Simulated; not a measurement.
**Molecular dynamics of CH8NSi**

Input:

```yaml
crystal:
  periodic: [false, false, false]
  atoms:
    - { symbol: H, position_ang: [-0.233659, -0.681009, -0.256582] }
    - { symbol: "N", position_ang: [1.195959, -0.49425, -0.408614] }
    - { symbol: C, position_ang: [1.463675, 0.929578, -0.336742] }
    - { symbol: Si, position_ang: [-1.792815, -0.700708, 0.258007] }
    - { symbol: H, position_ang: [1.492775, -0.913119, 0.48617] }
    - { symbol: H, position_ang: [1.138748, 1.432494, 0.595886] }
    - { symbol: H, position_ang: [0.998771, 1.450294, -1.189884] }
    - { symbol: H, position_ang: [2.557112, 1.09033, -0.41488] }
    - { symbol: H, position_ang: [-2.719236, -0.577286, -0.907631] }
    - { symbol: H, position_ang: [-2.028077, 0.442076, 1.193463] }
    - { symbol: H, position_ang: [-2.073353, -1.978399, 0.980908] }
magnetization:
  spin_polarized: true
  initial_magnetization: 1
basis:
  gaussian: { orbitals: def2-SVP }
hamiltonian:
  xc: b3lyp
md:
  timestep: 0.5
  n_steps: 200
  ensemble: nve
  temperature: 300.0
  initial_velocities: maxwell_boltzmann
  seed: 7987
```

Command:

```bash
$ dft run input.yaml --threads 2 --pin off --max-ram 3072MiB --backend cpu --events-out ev --progress --plain --runs-dir out
```

It starts at the highest image of a converged band, a first-order saddle point between two minima.

Output, in part (one step line in 3, the closing report, with atoms numbered from 0):

```
md step     0: t =     0.00 fs  T =   300.0 K  F+E_penalty+E_count = -10528.60235517 eV  E_kin = 0.349002 eV  conserved = -10528.25335317 eV  (29 SCF iters)
md step     3: t =     1.50 fs  T =   225.0 K  F+E_penalty+E_count = -10528.51346283 eV  E_kin = 0.261757 eV  conserved = -10528.25170561 eV  (29 SCF iters)
md step     6: t =     3.00 fs  T =   146.0 K  F+E_penalty+E_count = -10528.42049268 eV  E_kin = 0.169859 eV  conserved = -10528.25063358 eV  (29 SCF iters)
md step     9: t =     4.50 fs  T =   174.8 K  F+E_penalty+E_count = -10528.45515557 eV  E_kin = 0.203335 eV  conserved = -10528.25182050 eV  (28 SCF iters)
md step    12: t =     6.00 fs  T =   198.3 K  F+E_penalty+E_count = -10528.48334973 eV  E_kin = 0.230737 eV  conserved = -10528.25261314 eV  (28 SCF iters)
md step    15: t =     7.50 fs  T =   136.9 K  F+E_penalty+E_count = -10528.41083863 eV  E_kin = 0.159206 eV  conserved = -10528.25163231 eV  (31 SCF iters)
md step    18: t =     9.00 fs  T =   100.1 K  F+E_penalty+E_count = -10528.36730057 eV  E_kin = 0.116407 eV  conserved = -10528.25089312 eV  (28 SCF iters)
md step    21: t =    10.50 fs  T =   149.8 K  F+E_penalty+E_count = -10528.42678343 eV  E_kin = 0.174293 eV  conserved = -10528.25249084 eV  (32 SCF iters)
md step    24: t =    12.00 fs  T =   149.3 K  F+E_penalty+E_count = -10528.42567561 eV  E_kin = 0.173692 eV  conserved = -10528.25198405 eV  (31 SCF iters)
md step    27: t =    13.50 fs  T =   131.1 K  F+E_penalty+E_count = -10528.40351904 eV  E_kin = 0.152479 eV  conserved = -10528.25104003 eV  (26 SCF iters)
md step    30: t =    15.00 fs  T =   185.5 K  F+E_penalty+E_count = -10528.46753243 eV  E_kin = 0.215810 eV  conserved = -10528.25172212 eV  (28 SCF iters)
md step    33: t =    16.50 fs  T =   244.6 K  F+E_penalty+E_count = -10528.53725104 eV  E_kin = 0.284591 eV  conserved = -10528.25266049 eV  (32 SCF iters)
md step    36: t =    18.00 fs  T =   210.1 K  F+E_penalty+E_count = -10528.49664239 eV  E_kin = 0.244448 eV  conserved = -10528.25219391 eV  (33 SCF iters)
md step    39: t =    19.50 fs  T =   149.5 K  F+E_penalty+E_count = -10528.42449647 eV  E_kin = 0.173977 eV  conserved = -10528.25051947 eV  (27 SCF iters)
md step    42: t =    21.00 fs  T =   213.7 K  F+E_penalty+E_count = -10528.50044753 eV  E_kin = 0.248562 eV  conserved = -10528.25188552 eV  (27 SCF iters)
md step    45: t =    22.50 fs  T =   280.5 K  F+E_penalty+E_count = -10528.57923218 eV  E_kin = 0.326315 eV  conserved = -10528.25291709 eV  (34 SCF iters)
md step    48: t =    24.00 fs  T =   235.0 K  F+E_penalty+E_count = -10528.52507341 eV  E_kin = 0.273393 eV  conserved = -10528.25168027 eV  (34 SCF iters)
md step    51: t =    25.50 fs  T =   193.9 K  F+E_penalty+E_count = -10528.47650533 eV  E_kin = 0.225586 eV  conserved = -10528.25091920 eV  (30 SCF iters)
md step    54: t =    27.00 fs  T =   238.0 K  F+E_penalty+E_count = -10528.52867026 eV  E_kin = 0.276885 eV  conserved = -10528.25178514 eV  (34 SCF iters)
md step    57: t =    28.50 fs  T =   282.2 K  F+E_penalty+E_count = -10528.58076246 eV  E_kin = 0.328275 eV  conserved = -10528.25248773 eV  (34 SCF iters)
md step    60: t =    30.00 fs  T =   262.2 K  F+E_penalty+E_count = -10528.55649524 eV  E_kin = 0.305069 eV  conserved = -10528.25142604 eV  (32 SCF iters)
md step    63: t =    31.50 fs  T =   283.6 K  F+E_penalty+E_count = -10528.58104303 eV  E_kin = 0.329887 eV  conserved = -10528.25115581 eV  (30 SCF iters)
md step    66: t =    33.00 fs  T =   361.8 K  F+E_penalty+E_count = -10528.67370284 eV  E_kin = 0.420915 eV  conserved = -10528.25278762 eV  (33 SCF iters)
md step    69: t =    34.50 fs  T =   347.8 K  F+E_penalty+E_count = -10528.65668328 eV  E_kin = 0.404578 eV  conserved = -10528.25210575 eV  (33 SCF iters)
md step    72: t =    36.00 fs  T =   299.7 K  F+E_penalty+E_count = -10528.59948221 eV  E_kin = 0.348686 eV  conserved = -10528.25079646 eV  (28 SCF iters)
md step    75: t =    37.50 fs  T =   344.3 K  F+E_penalty+E_count = -10528.65219197 eV  E_kin = 0.400551 eV  conserved = -10528.25164096 eV  (28 SCF iters)
md step    78: t =    39.00 fs  T =   400.8 K  F+E_penalty+E_count = -10528.71908307 eV  E_kin = 0.466219 eV  conserved = -10528.25286405 eV  (33 SCF iters)
md step    81: t =    40.50 fs  T =   347.3 K  F+E_penalty+E_count = -10528.65604130 eV  E_kin = 0.404020 eV  conserved = -10528.25202096 eV  (31 SCF iters)
md step    84: t =    42.00 fs  T =   284.4 K  F+E_penalty+E_count = -10528.58121515 eV  E_kin = 0.330805 eV  conserved = -10528.25041043 eV  (28 SCF iters)
md step    87: t =    43.50 fs  T =   354.4 K  F+E_penalty+E_count = -10528.66444227 eV  E_kin = 0.412275 eV  conserved = -10528.25216684 eV  (33 SCF iters)
md step    90: t =    45.00 fs  T =   403.1 K  F+E_penalty+E_count = -10528.72162832 eV  E_kin = 0.468966 eV  conserved = -10528.25266225 eV  (33 SCF iters)
md step    93: t =    46.50 fs  T =   365.8 K  F+E_penalty+E_count = -10528.67678789 eV  E_kin = 0.425549 eV  conserved = -10528.25123839 eV  (28 SCF iters)
md step    96: t =    48.00 fs  T =   372.7 K  F+E_penalty+E_count = -10528.68484456 eV  E_kin = 0.433611 eV  conserved = -10528.25123402 eV  (28 SCF iters)
md step    99: t =    49.50 fs  T =   430.0 K  F+E_penalty+E_count = -10528.75252194 eV  E_kin = 0.500245 eV  conserved = -10528.25227646 eV  (34 SCF iters)
md step   102: t =    51.00 fs  T =   435.3 K  F+E_penalty+E_count = -10528.75861864 eV  E_kin = 0.506356 eV  conserved = -10528.25226269 eV  (32 SCF iters)
md step   105: t =    52.50 fs  T =   396.5 K  F+E_penalty+E_count = -10528.71245877 eV  E_kin = 0.461317 eV  conserved = -10528.25114152 eV  (27 SCF iters)
md step   108: t =    54.00 fs  T =   423.3 K  F+E_penalty+E_count = -10528.74402415 eV  E_kin = 0.492426 eV  conserved = -10528.25159817 eV  (28 SCF iters)
md step   111: t =    55.50 fs  T =   468.9 K  F+E_penalty+E_count = -10528.79832378 eV  E_kin = 0.545529 eV  conserved = -10528.25279470 eV  (33 SCF iters)
md step   114: t =    57.00 fs  T =   418.5 K  F+E_penalty+E_count = -10528.73873582 eV  E_kin = 0.486880 eV  conserved = -10528.25185595 eV  (33 SCF iters)
md step   117: t =    58.50 fs  T =   361.4 K  F+E_penalty+E_count = -10528.67129368 eV  E_kin = 0.420478 eV  conserved = -10528.25081549 eV  (27 SCF iters)
md step   120: t =    60.00 fs  T =   399.4 K  F+E_penalty+E_count = -10528.71640428 eV  E_kin = 0.464643 eV  conserved = -10528.25176147 eV  (28 SCF iters)
md step   123: t =    61.50 fs  T =   443.9 K  F+E_penalty+E_count = -10528.76899723 eV  E_kin = 0.516393 eV  conserved = -10528.25260423 eV  (30 SCF iters)
md step   126: t =    63.00 fs  T =   403.0 K  F+E_penalty+E_count = -10528.72077984 eV  E_kin = 0.468769 eV  conserved = -10528.25201128 eV  (33 SCF iters)
md step   129: t =    64.50 fs  T =   352.5 K  F+E_penalty+E_count = -10528.66073921 eV  E_kin = 0.410099 eV  conserved = -10528.25063997 eV  (29 SCF iters)
md step   132: t =    66.00 fs  T =   414.5 K  F+E_penalty+E_count = -10528.73421155 eV  E_kin = 0.482216 eV  conserved = -10528.25199562 eV  (28 SCF iters)
md step   135: t =    67.50 fs  T =   466.9 K  F+E_penalty+E_count = -10528.79598911 eV  E_kin = 0.543204 eV  conserved = -10528.25278505 eV  (33 SCF iters)
md step   138: t =    69.00 fs  T =   426.4 K  F+E_penalty+E_count = -10528.74749195 eV  E_kin = 0.496003 eV  conserved = -10528.25148900 eV  (33 SCF iters)
md step   141: t =    70.50 fs  T =   412.7 K  F+E_penalty+E_count = -10528.73140231 eV  E_kin = 0.480159 eV  conserved = -10528.25124359 eV  (29 SCF iters)
md step   144: t =    72.00 fs  T =   455.9 K  F+E_penalty+E_count = -10528.78254861 eV  E_kin = 0.530345 eV  conserved = -10528.25220370 eV  (32 SCF iters)
md step   147: t =    73.50 fs  T =   456.0 K  F+E_penalty+E_count = -10528.78283633 eV  E_kin = 0.530434 eV  conserved = -10528.25240256 eV  (33 SCF iters)
md step   150: t =    75.00 fs  T =   397.3 K  F+E_penalty+E_count = -10528.71337841 eV  E_kin = 0.462172 eV  conserved = -10528.25120644 eV  (32 SCF iters)
md step   153: t =    76.50 fs  T =   394.7 K  F+E_penalty+E_count = -10528.71048581 eV  E_kin = 0.459124 eV  conserved = -10528.25136162 eV  (27 SCF iters)
md step   156: t =    78.00 fs  T =   431.5 K  F+E_penalty+E_count = -10528.75463363 eV  E_kin = 0.502002 eV  conserved = -10528.25263204 eV  (32 SCF iters)
md step   159: t =    79.50 fs  T =   388.3 K  F+E_penalty+E_count = -10528.70354535 eV  E_kin = 0.451715 eV  conserved = -10528.25183006 eV  (32 SCF iters)
md step   162: t =    81.00 fs  T =   343.5 K  F+E_penalty+E_count = -10528.65021890 eV  E_kin = 0.399608 eV  conserved = -10528.25061110 eV  (30 SCF iters)
md step   165: t =    82.50 fs  T =   409.3 K  F+E_penalty+E_count = -10528.72799935 eV  E_kin = 0.476176 eV  conserved = -10528.25182305 eV  (32 SCF iters)
md step   168: t =    84.00 fs  T =   472.3 K  F+E_penalty+E_count = -10528.80226061 eV  E_kin = 0.549491 eV  conserved = -10528.25276972 eV  (31 SCF iters)
md step   171: t =    85.50 fs  T =   431.4 K  F+E_penalty+E_count = -10528.75374413 eV  E_kin = 0.501880 eV  conserved = -10528.25186394 eV  (33 SCF iters)
md step   174: t =    87.00 fs  T =   386.0 K  F+E_penalty+E_count = -10528.69970430 eV  E_kin = 0.449013 eV  conserved = -10528.25069103 eV  (28 SCF iters)
md step   177: t =    88.50 fs  T =   442.4 K  F+E_penalty+E_count = -10528.76680266 eV  E_kin = 0.514673 eV  conserved = -10528.25212963 eV  (34 SCF iters)
md step   180: t =    90.00 fs  T =   468.0 K  F+E_penalty+E_count = -10528.79726068 eV  E_kin = 0.544414 eV  conserved = -10528.25284651 eV  (33 SCF iters)
md step   183: t =    91.50 fs  T =   394.3 K  F+E_penalty+E_count = -10528.70997128 eV  E_kin = 0.458729 eV  conserved = -10528.25124202 eV  (28 SCF iters)
md step   186: t =    93.00 fs  T =   370.3 K  F+E_penalty+E_count = -10528.68195015 eV  E_kin = 0.430772 eV  conserved = -10528.25117835 eV  (28 SCF iters)
md step   189: t =    94.50 fs  T =   410.2 K  F+E_penalty+E_count = -10528.72951852 eV  E_kin = 0.477258 eV  conserved = -10528.25226006 eV  (32 SCF iters)
md step   192: t =    96.00 fs  T =   405.8 K  F+E_penalty+E_count = -10528.72422112 eV  E_kin = 0.472136 eV  conserved = -10528.25208497 eV  (33 SCF iters)
md step   195: t =    97.50 fs  T =   373.7 K  F+E_penalty+E_count = -10528.68581795 eV  E_kin = 0.434710 eV  conserved = -10528.25110836 eV  (28 SCF iters)
md step   198: t =    99.00 fs  T =   406.5 K  F+E_penalty+E_count = -10528.72456408 eV  E_kin = 0.472876 eV  conserved = -10528.25168842 eV  (28 SCF iters)
md step   200: t =   100.00 fs  T =   442.5 K  F+E_penalty+E_count = -10528.76730389 eV  E_kin = 0.514731 eV  conserved = -10528.25257282 eV  (30 SCF iters)
Total energy: -10528.76757947 eV, -386.9250718906 hartree
Atom 0 at    -1.551246    -2.033747     0.147413 Å, force    -0.342048    -0.020121     0.084215 eV/Å
Atom 1 at     2.278375    -0.332851    -0.636200 Å, force    -0.583973     0.713808    -0.202155 eV/Å
Atom 2 at     1.516093     0.868520    -0.330548 Å, force     0.835686     0.061150    -0.527125 eV/Å
Atom 3 at    -2.310977    -0.758036     0.364906 Å, force     0.067272    -0.324125    -1.071153 eV/Å
Atom 4 at     3.077599    -0.303127    -0.004706 Å, force     0.561202    -0.055688     0.314904 eV/Å
Atom 5 at     1.241015     0.881192     0.722400 Å, force    -0.308585    -0.017930     0.673065 eV/Å
Atom 6 at     0.616674     0.903780    -0.938172 Å, force    -0.472682     0.052617    -0.220051 eV/Å
Atom 7 at     2.049573     1.858160    -0.475615 Å, force     0.015256    -0.735686    -0.056963 eV/Å
Atom 8 at    -2.768049    -0.235332    -0.984843 Å, force    -0.012261    -0.207540     0.410610 eV/Å
Atom 9 at    -1.302203     0.171589     0.842086 Å, force     0.306278     0.593139     0.473505 eV/Å
Atom 10 at    -3.458880    -0.895069     1.289160 Å, force    -0.066144    -0.059624     0.121149 eV/Å
Dipole moment:     0.032132     0.284055     0.299892 e Å
```

The run went to its last step. The conserved energy stayed within 0.27 meV per atom of its start (net change 0.071 meV per atom), so the integration is sound. The system heated up, since it started high on the potential surface and ran downhill. A run of 0.1 ps of so small a system gives no equilibrium averages.

The step under study would form H1–Si4 and break H1–N2. These pairs go: H1–Si4 1.64 → 1.50 Å, H1–N2 1.45 → 4.26 Å. In the last frame they stand as after the step (other bonds may differ from the relaxed reactants and products). It ends as CH4N + H4Si. Pairs count as bonded within 1.25 times the sum of covalent radii (0.12 Å more for H–H).

Last frame:

```xyz
11
Properties=species:S:1:pos:R:3
H -1.551 -2.034 0.147
N 2.278 -0.333 -0.636
C 1.516 0.869 -0.331
Si -2.311 -0.758 0.365
H 3.078 -0.303 -0.005
H 1.241 0.881 0.722
H 0.617 0.904 -0.938
H 2.050 1.858 -0.476
H -2.768 -0.235 -0.985
H -1.302 0.172 0.842
H -3.459 -0.895 1.289
```

The run took 8 min on 2 threads of Arm Neoverse V1, with other jobs on the host, peak memory 0.21 GiB.
